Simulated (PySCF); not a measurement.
Atoms are numbered as in `[CH3:1][C:2]1([CH3:3])[CH2:4][S:5]1` (H(Xn): hydrogen on atom n).

Non-relativistic Hamiltonian, fast rotation and ring inversion assumed for equivalent nuclei, one conformer, no solvent model. NMR shieldings at B97-2/pcSseg-2/GIAO; PBE0-D3(BJ)/def2-TZVP geometry; PySCF.

Scale: ¹³C, ¹H vs TMS; ³³S against CS2 (reference shieldings calculated alike).

```csv
atoms,nucleus,count,δ (ppm)
S5,³³S,1,-131
C4,¹³C,1,38.4
C1/C3,¹³C,2,?
C2,¹³C,1,44.8
H(C4),¹H,2,?
H(C1)/H(C3),¹H,6,1.55
```

Question: Fill in the missing shifts.

Answer: 
- C1/C3: 31.5 ppm, methyl carbon; aliphatic region, no heteroatom directly attached
- H(C4): 2.22 ppm, hydrogen on a thiirane ring carbon

Shifts are as computed. Against solution values, carbons near 30 ppm lie about +3 ppm off and those near 130 ppm about +7 ppm; carbons on S a further +4 ppm. Of 1211 compounds with measured shifts, 218 miss one by over three times the rms of a fit or turn the order of signals round; such compounds aren't used in these exercises.

Cost: the B97-2/pcSseg-2 NMR shielding run behind this (13 atoms in its input) took 37 s (wall time) on one thread of Arm Neoverse V1, with a peak memory of 1.4 GiB. The host was shared with other jobs, which can slow a run.
